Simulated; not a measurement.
Relaxation of C$_{2}$H$_{4}$ClNO$_{2}$ (10 atoms, charge 0, multiplicity 1), to a largest force component of 0.02 eV/Å in at most 50 steps.

All numbers below come from RKS PBE0/def2-SVP.

```xyz
10
Properties=species:S:1:pos:R:3
N -0.006 -1.870 -0.840
C 0.646 -1.320 0.096
Cl 1.835 -2.301 0.773
O 0.596 -0.055 0.591
C -0.467 0.790 0.039
O -0.467 2.031 0.776
H -0.732 -1.186 -1.207
H -0.229 1.028 -1.005
H -1.458 0.366 0.212
H 0.366 2.465 0.568
```

Problem. Where does it end, and by what steps?

Solution. The forces met the threshold. After 8 steps the energy has fallen by 0.369 eV; Cl3 moved furthest, 0.17 Å.

```csv
step,energy less start (eV),largest force component (eV/Å),accepted
0,0.0000,2.395,yes
1,-0.2696,1.278,yes
2,-0.3262,1.062,yes
3,-0.3476,0.665,yes
4,-0.3672,0.104,yes
5,-0.3678,0.132,yes
6,-0.3687,0.050,yes
7,-0.3691,0.023,yes
8,-0.3692,0.016,yes
```

```xyz
10
Properties=species:S:1:pos:R:3
N -0.026 -1.825 -0.884
C 0.616 -1.289 0.054
Cl 1.902 -2.153 0.830
O 0.497 -0.087 0.623
C -0.461 0.817 0.074
O -0.410 1.988 0.765
H -0.767 -1.234 -1.258
H -0.239 0.929 -1.008
H -1.474 0.397 0.198
H 0.446 2.405 0.610
```

Whether the end is a true minimum wasn't checked by a vibrational analysis.

The run took 25 s on 2 threads of Arm Neoverse V2, with other jobs on the host, peak memory 0.24 GiB.
